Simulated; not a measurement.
# Rock-salt MgS

The numbers are results of PBE (plane waves, PAW), not measurements.

Run with plane-wave cutoff 500 eV, 8×8×1 k mesh (along the axes of the cell as run), gaussian smearing 0.02 eV, scalar-relativistic PAW data made under PBE.

Cell: relaxed at this level.

| Quantity | Value |
|---|---|
| surface energy of the (100) face | 0.40 J/m² |
| ionisation potential of the slab | 5.50 eV |

The slab of 12 atoms is relaxed and unreconstructed.

Computed values are for the static lattice.

Computing time: very roughly 2.6 core-minutes.
